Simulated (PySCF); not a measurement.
Match the calculated data to a structure.

All candidates are C3H5ClO.

| technique | computed result |
| --- | --- |
| UV, strongest line | among the 10 lowest singlet transitions: S8 at 8.60 eV (144 nm, f = 0.052) [TDDFT wB97X-D/def2-SVPD] |
| NMR, other nuclei | isotropic shieldings of nuclei other than C and H, by class: 314 (1 O), 740 (1 Cl) ppm [GIAO PBE/pcSseg-2] |
| Valence photoelectron | vertical ionisation energy: 10.17 eV [ΔSCF wB97X-D/def2-SVPD] |
| Dipole | 1.19 D [wB97X-D/def2-SVPD] |
| Triplet | lowest triplet excitation (Tamm–Dancoff): 6.87 eV [TDA wB97X-D/def2-SVPD] |
| 13C NMR | chemical shifts (computed TMS as zero) by class: 88.8 (2 C), 57.7 (1 C) ppm [GIAO PBE/pcSseg-2] |
| XPS | Cl2p3/2 206.2, C1s 292.6 (×2), C1s 292.6, O1s 538.6, Cl1s 2828.8 eV [ΔSCF SCAN, pcX-2 on the ionised atom, pcseg-1 elsewhere, spin-free X2C, 2p3/2 from a spin–orbit splitting computed afterwards within the 2p shell] |
| UV, first state | lowest singlet excitation: 7.22 eV (172 nm, f = 0.001) [TDDFT wB97X-D/def2-SVPD] |
| Polarisability | 51.9 au [wB97X-D/def2-SVPD] |
| Rotational structure | rotational constants A, B, C: 10.669, 2.619, 2.315 GHz [PBE0-D3(BJ)/def2-SVP] |

Gas-phase values; electronic properties from PySCF, density fitting. Levels stand in brackets. The structure is a single PBE0-D3(BJ)/def2-SVP conformer in the gas phase; no vibrational or solvent corrections. NMR values are class means; diastereotopic atoms form classes of their own.

Question: Which candidate is it?
A. `ClC1COC1`
B. `C=C(Cl)OC`
C. `C=C(Cl)CO`

Answer: A. It is `ClC1COC1`. Numbering: `[Cl:1][CH:2]1[CH2:3][O:4][CH2:5]1`. Its formula, C3H5ClO, gives 1 degree of unsaturation: 1 ring and 0 π bonds in the structure found. 3 carbons fall into 2 classes; from least to most shielded: ring sp3 carbon bound to oxygen [C3/C5] (88.8 ppm, 2 C), sp3 C–Cl carbon [C2] (57.7 ppm). The other shieldings belong to: 314 ppm, cyclic ether oxygen [O4]; 740 ppm, alkyl chlorine [Cl1]. The core levels belong to: Cl2p3/2 206.2 eV, alkyl chlorine [Cl1]; C1s 292.6 eV, sp3 carbon bound to oxygen [C3/C5]; C1s 292.6 eV, sp3 C–Cl carbon [C2]; O1s 538.6 eV, cyclic ether oxygen [O4]; Cl1s 2828.8 eV, alkyl chlorine [Cl1]. The first electron is taken from the HOMO, whose largest Löwdin shares are 0.58 on the cyclic ether oxygen and 0.10 on each of 2 atoms of one kind (sp3 carbon bound to oxygen). The optimised geometry has point group Cs and is an asymmetric top.

The others, at the same levels:
- `C=C(Cl)OC` fails: it has 3 carbon classes against 2; its computed 13C shifts are 166.6 (1 C), 96.4 (1 C), 60.6 (1 C) ppm, lowest singlet excitation is 6.43 eV (193 nm, f = 0.045) (against 7.22 eV) and vertical ionisation energy is 9.27 eV (against 10.17 eV).
- `C=C(Cl)CO` fails: it has 3 carbon classes against 2; its computed 13C shifts are 164.5 (1 C), 117.6 (1 C), 73.7 (1 C) ppm, core binding energies are Cl2p3/2 206.5, C1s 290.7, C1s 292.3, C1s 292.8, O1s 539.0, Cl1s 2829.1 eV and lowest singlet excitation is 6.77 eV (183 nm, f = 0.139) (against 7.22 eV).

Each candidate is one conformer, not necessarily the lowest. Dipoles, sizes and rotational constants follow the conformer. The torsions of the flexible species, by atom-mapped SMILES:
- `[CH2:1]=[C:2]([Cl:3])[O:4][CH3:5]`: C1–C2–O4–C5 133°
- `[CH2:1]=[C:2]([Cl:3])[CH2:4][OH:5]`: C1–C2–C4–O5 126°, H–O5–C4–C2 53°

Timing: 9 timed runs behind this (inputs of 10 atoms) took 11 to 60 s of wall time each (median 36 s), on one thread (processor not recorded). Among them: PBE0-D3(BJ)/def2-SVP geometry optimisation, 11 s; PBE/pcSseg-2 NMR shielding (3 runs), 32 to 59 s each; TDDFT wB97X-D/def2-SVPD (3 runs), 52 to 60 s each. This isn't a like-for-like benchmark.
